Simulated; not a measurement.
Spin states of hydrogen peroxide, started from a rough parent molecule geometry. Each multiplicity (1, 3) was relaxed separately, from its own r2SCANh/def2-TZVP geometry; that of the singlet:

```xyz
4

O     -0.6532    -0.2576     0.3007
O      0.6588    -0.2487    -0.2959
H     -1.1488     0.2370    -0.3630
H      1.1432     0.2693     0.3582
```

Charge 0. Energies are electronic, without zero-point terms. Runs at multiplicity 5 are not shown (unconverged, doubtful or too high), so this orders the listed states alone. The multiplicity alone is fixed; the spatial state is the one that the search reached.

Results with frozen-core CCSD(T)/def2-TZVP (restricted for the singlet, unrestricted otherwise):

```
state    ΔE (kcal/mol)  <S²> of the reference  point group                                                      bonding  Hessian
-------  -------------  ---------------------  -----------  -----------------------------------------------------------  -------
singlet            0.0                   0.00           C2                                                   same bonds  minimum
triplet           48.4                   2.01           Cs  complex of HO + HO (closest contact O···H 2.3 Å), [OH].[OH]  minimum
```

- singlet: Distances (Å): O1–O2 1.458, O1–H3 0.969, O2–H4 0.969; angles (°): O2–O1–H3 99.7, O1–O2–H4 99.7.
- triplet: Bonds (Å): O1–H3 0.978, O2–H4 0.975; closest contact between the pieces: O2···H3 2.27.

triplet: Which piece holds the spin is not read from the run.
